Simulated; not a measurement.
# Ligand exchange: C4H9N + H2O → C4H8O + NH3

Species: C4H9N (cyclobutylamine) `NC1CCC1`, singlet; H2O (water) `O`, singlet; C4H8O (cyclobutanol) `OC1CCC1`, singlet; NH3 (ammonia) `N`, singlet. The partners trade NH2 for OH: C–NH2 and H–OH bonds give way to C–OH and H–NH2.

Shapes, held fixed at every level: PBE0-D4/def2-TZVP. Flexible molecules stand in one conformer, not always the lowest. Programs: an electronic-structure code. The zero-point and thermal change to 298 K, harmonic and unscaled (PBE0-D4/def2-TZVP), is +0.4 kJ/mol.

| level | kind | ΔH(298 K) (kJ/mol) | less CCSD(T)/CBS estimate | core time (sum over the molecules) |
| --- | --- | --- | --- | --- |
| SPW92/def2-TZVPP | LDA | +3.4 | -4.3 | 11 s |
| PBE-D4/def2-TZVPP | GGA | +2.9 | -4.8 | 21 s |
| r2SCAN-D4/def2-TZVPP | meta-GGA | +0.5 | -7.2 | 40 s |
| wB97M-V/def2-TZVPP | range-separated hybrid | +2.9 | -4.8 | 82 s |
| wB97X-V/def2-TZVPP | range-separated hybrid | +2.0 | -5.7 | 72 s |
| CCSD/def2-SVP | coupled cluster or CI | +3.7 | -4.0 | – |
| CCSD/def2-TZVPP | coupled cluster or CI | +5.3 | -2.4 | – |
| CCSD(T)/CBS estimate | coupled cluster or CI | +7.7 | 0.0 | 28 min |

The highest level, CCSD(T)/CBS estimate, gives ΔH(298 K) = +7.7 kJ/mol; the levels span +0.5 to +7.7. The column of differences is taken from that level and isn't an error. No measured value is set beside it here. The CBS estimate extrapolates MP2 from def2-TZVPP and def2-QZVPP and adds CCSD(T) − MP2 in the triple-zeta set, cores frozen. Core time is wall time times threads, on shared x86 and Arm servers, and rough.

Cost: 32 of the runs behind this (inputs of 3 to 14 atoms) took 0.15 s to 3.5 min of wall time each (median 1.9 s), on 2 to 4 threads of various AMD EPYC and Arm Neoverse processors (where recorded). For example: PBE-D4/def2-TZVPP single point (4 runs), 0.25 to 2.7 s each; CCSD(T)/def2-TZVPP single point (4 runs), 0.3 s to 3.5 min each. Each time covers all that its run computed. Some hosts were shared, so the times are rough. The program was a development build.
